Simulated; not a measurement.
# What a trial cell of Mg2Pd relaxes into

Method: DFT PBE, scalar-relativistic, plane waves, PAW. Cutoff 420 eV, Γ-centred k mesh, Gaussian smearing, no spin polarisation in the final step.

Mg2Pd was placed on the AlB2 structure type (P6/mmm, No. 191), with Pd in place of Al, Mg in place of B, at a guessed volume.

```xyz
3
Lattice="3.7994 0.0000 0.0000 -1.8997 3.2904 0.0000 0.0000 0.0000 4.1024" Properties=species:S:1:pos:R:3 pbc="T T T"
Mg    0.0000    2.1936    2.0512
Mg    1.8997    1.0968    2.0512
Pd    0.0000    0.0000    0.0000
```

Cell and atoms relax at zero pressure; the relaxation can't lower the symmetry of the start. After a coarse first stage the cell is made exact in the group found at 0.06 Å.

The zero of energy is the elements' standard structures at the same level; no fitted shifts are applied.

Task: Which crystal results?

Result: It keeps P6/mmm (No. 191), but not the shape of the type it started on. Conventional cell: a = 4.596 Å, c = 2.874 Å. Mg is coordinated by 3 Mg at 2.65 Å, 2 Mg at 2.87 Å and 6 Pd at 3.02 Å; Pd has 2 Pd at 2.87 Å and 12 Mg at 3.02 Å.

```
Mg Pd
1.0
     4.59615    0.00000    0.00000
    -2.29807    3.98038    0.00000
     0.00000    0.00000    2.87370
Mg Pd
2 1
Direct
  0.33333 0.66667 0.50000
  0.66667 0.33333 0.50000
  0.00000 0.00000 0.00000
```

Task: What are its volume, energy, density and gap?

Result: The volume per atom is 17.52 Å³, the density is 4.90 g/cm³ and the energy over the elements is -0.33 eV/atom. The gap on the 12×12×16 mesh is 0 eV (a metal).

The final run used a 12×12×16 mesh on its 3-atom cell and 0.10 eV smearing. For metals, differences of a few meV/atom aren't resolved. Symmetry constrained the relaxation, so the result can be a saddle point.

Cost: 4 runs of about 0.44 core-minutes in all, on AMD EPYC 9R45 (Zen 5) (shared hosts).